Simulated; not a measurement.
## Reading a saddle point

A first-order saddle point of Si2H7Cl, closed shell, PBE0-D4/def2-TZVP, with one imaginary mode of 1222i cm⁻¹:

```
10
angstrom
Si -0.6481 0.8914 -0.6125
H -0.3832 -0.9164 -0.4852
H -2.1178 0.7543 -0.4462
H -0.2401 2.1726 0.0221
Cl -0.1849 1.0646 -2.6145
H -0.0590 -1.7692 -0.0253
Si 0.7683 -0.6196 0.8637
H -0.5546 -0.5073 1.5597
H 1.7103 -0.6632 -0.2872
H 1.7092 -0.4072 2.0252
```

Basis: def2-TZVPP and def2-QZVPP; cores frozen in the correlated methods. Extrapolation: Hartree–Fock as exp(−7.88 √X), correlation as X^−2.97.

**Question.** Which contacts change along the imaginary mode, and what lies on either side? (A judgement: the text doesn't fix the answer.)

**Answer.** Computed: The step is SiH₃Cl ([SiH3][Cl]) + SiH₄ → Si₂H₅Cl ([SiH3][SiH2][Cl]) + H₂, with the molecules in contact on both sides. Shortening one way: Si1–Si7, H2–H6; lengthening the same way: Si1–H2, H6–Si7.
```
   pair  one side (Å)  saddle (Å)  other side (Å)
Si1–Si7          3.84        2.54            2.34
  H2–H6          3.22        1.02            0.75
 Si1–H2          1.48        1.83            3.50
 H6–Si7          1.48        1.67            4.14
```

**Question.** Which side is lower, and how far does the saddle lie above each? (To be estimated.)

**Answer.** Computed: The side with Si1–H2, H6–Si7 short is lower by 0.240 eV; the saddle lies 3.210 eV above it and 2.971 eV above the other (CCSD(T) at an estimated basis limit (MP2 extrapolated from triple and quadruple zeta, plus CCSD(T) − MP2 in triple zeta); electronic energies).

No T1 diagnostic of these runs exceeds 0.012.

Labels in which every atom is bracketed show which atoms are joined, not bond orders.

For scale, one of the runs: CCSD(T)/def2-TZVPP, 224 basis functions, launched by `dft run in.yaml --threads 4 --pin off --events-out ev --progress --plain --max-ram 9574MiB`. The run took 31 s on 4 CPU threads of an Arm Neoverse V2 (shared host), with 3.2 GiB of host memory at its peak.
